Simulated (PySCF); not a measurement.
# C2HN (SMILES C#C[N]): levels of theory compared

Wanted: a comparison of 6 runs (U-r2SCAN/STO-6G, UB2PLYP/STO-6G, UB3LYP/STO-6G, UM06-2X/STO-6G, UPBE0/STO-6G, USVWN5/STO-6G) of C2HN. 

The results are computed with PySCF 2.14.0.

2 further runs of the same task are left out: 2 set aside as unsound or not needed.

### Step 1. Starting point

C2HN: 4 atoms, total charge 0, spin state triplet. SMILES: `C#C[N]`. The C1–H4 distance was set to 1.576 Å, away from the relaxed value. At this shape a bond of the SMILES string is far longer than usual.

Bond lengths: C1–C2 1.271 Å, C2–N3 1.198 Å. Angles: C1–C2–N3 179.4°. A long bond or contact: C1–H4 1.576 Å.

### Step 2. A single-point energy at U-r2SCAN/STO-6G (run 1)

Input file calc.py:

```python
from pyscf import gto, dft

mol = gto.Mole()
mol.atom = '''
C     -0.076371     0.111442    -0.060854
C      0.675149    -0.783828     0.439246
N      1.392139    -1.624258     0.902836
H     -1.033650     1.204050    -0.671050
'''
mol.basis = 'sto-6g'
mol.verbose = 3
mol.charge = 0
mol.max_memory = 1860
mol.spin = 2
mol.build()

mf = dft.UKS(mol)
mf.xc = 'r2scan'
mf.grids.level = 5
mf.conv_tol = 1e-10
mf.kernel()
if not mf.converged:
    mf = mf.newton().run(mf.mo_coeff, mf.mo_occ)

energy = mf.e_tot
print('Final energy', energy)
```

Launch:

```bash
OMP_NUM_THREADS=1 python calc.py
```

The program printed:

```text
WARN: HOMO -0.15735601328654 >= LUMO -0.157378321450266

converged SCF energy = -130.867589131851  <S^2> = 2.1350862  2S+1 = 3.0887449
Final energy -130.86758913185142
```

It took 6 s on 1 thread of Arm Neoverse V2, shared host; peak memory 0.2 GiB.

### Step 3. The energy at UB2PLYP/STO-6G (run 2)

Input file input.py:

```python
from pyscf import gto, dft, mp

mol = gto.M(
    atom='''
C       -0.076371       0.111442      -0.060854
C        0.675149      -0.783828       0.439246
N        1.392139      -1.624258       0.902836
H       -1.033650       1.204050      -0.671050
''',
    max_memory=1860,
    spin=2,
    basis='sto-6g',
    verbose=3,
)

calc0 = dft.UKS(mol)
calc0.xc = '0.53*HF + 0.47*B88, 0.73*LYP'
calc0.conv_tol = 1e-10
calc0.grids.level = 5
calc0.kernel()
if not calc0.converged:
    calc0 = calc0.newton().run(calc0.mo_coeff, calc0.mo_occ)

pt = mp.MP2(calc0, frozen=3).run()
e_tot = calc0.e_tot + 0.27 * pt.e_corr
print('PT2 part  %.8f' % (0.27 * pt.e_corr))
print('E(%s) = %.9f' % ('B2PLYP', e_tot))
```

Launch:

```bash
OMP_NUM_THREADS=1 python input.py
```

The program printed:

```text
WARN: HOMO -0.113618344479991 >= LUMO -0.113651784919734

converged SCF energy = -130.662411742365  <S^2> = 2.274265  2S+1 = 3.1775871
E(UMP2) = -130.85973917758  E_corr = -0.197327435215599
E(SCS-UMP2) = -130.858161255841  E_corr = -0.19574951347638
PT2 part  -0.05327841
E(B2PLYP) = -130.715690150
```

Wall time 4.2 s (1 thread of Arm Neoverse V2, shared host); peak memory 0.19 GiB.

Runs 3 to 5 aren't shown in full; the table further down has their settings and results.

### Step 4. A single-point energy at USVWN5/STO-6G (run 6)

Input file calc.py:

```python
from pyscf import gto, dft

mol = gto.M(
    atom='''
C     -0.144320     0.210595    -0.114997
C      1.275847    -1.481220     0.830055
N      2.630761    -3.069403     1.706113
H     -1.953315     2.275325    -1.268101
''',
    basis='sto-6g',
    verbose=3,
    unit='bohr',
    spin=2,
    max_memory=1860,
    charge=0,
)

ks = dft.UKS(mol, xc='svwn')
ks.grids.level = 5
ks.conv_tol = 1e-10
ks.kernel()
if not ks.converged:
    ks = ks.newton().run(ks.mo_coeff, ks.mo_occ)

e_tot = ks.e_tot
print('E(%s) = %.9f' % ('SVWN5', e_tot))
```

Launch:

```bash
OMP_NUM_THREADS=1 python calc.py
```

The program printed:

```text
WARN: HOMO -0.156223329905523 >= LUMO -0.156240731072443

converged SCF energy = -129.736201708979  <S^2> = 2.0360554  2S+1 = 3.0239414
E(SVWN5) = -129.736201709
```

Run time: 2.5 s. Hardware: 1 thread of Arm Neoverse V2, shared host; peak memory 0.14 GiB.

### Step 5. The series

| run | level | frozen core orbitals | energy (Eh) | dipole moment (D) | HOMO energy (eV) | LUMO energy (eV) | wall time |
| --- | --- | --- | --- | --- | --- | --- | --- |
| 1 | U-r2SCAN/STO-6G | – | -130.867589 | 3.48 | -4.65 | -0.78 | 6 s |
| 2 | UB2PLYP/STO-6G | 3 | -130.715690 | 3.46 | -7.12 | 2.41 | 4.2 s |
| 3 | UB3LYP/STO-6G | – | -130.910518 | 3.45 | -5.25 | -0.41 | 4.2 s |
| 4 | UM06-2X/STO-6G | – | -130.850538 | 3.57 | -6.66 | 1.13 | 6 s |
| 5 | UPBE0/STO-6G | – | -130.767503 | 3.51 | -5.61 | 0.08 | 3.9 s |
| 6 | USVWN5/STO-6G | – | -129.736202 | 3.53 | -3.92 | -1.77 | 2.5 s |

### Step 6. Results

| quantity | value |
| --- | --- |
| run 6: total energy | -129.73620 Eh |
| run 6: dipole moment | 3.53 D |
| run 6: HOMO energy (highest over α and β) | -3.92 eV |
| run 6: LUMO energy (lowest over α and β) | -1.77 eV |
| run 6: ⟨S²⟩ | 2.036 |

What this shows: The dipole moment (its size) runs from 3.45 D (UB3LYP/STO-6G) to 3.57 D (UM06-2X/STO-6G). Totals of different functionals can't be ranked against each other. In runs 1, 2, 3, 4, 5, 6 the basis is minimal, so the values are rough. Spin contamination of the reference: run 2 ⟨S²⟩ = 2.27, run 1 ⟨S²⟩ = 2.14, run 5 ⟨S²⟩ = 2.12, run 4 ⟨S²⟩ = 2.12. All runs together took 27 s, the longest 6 s.
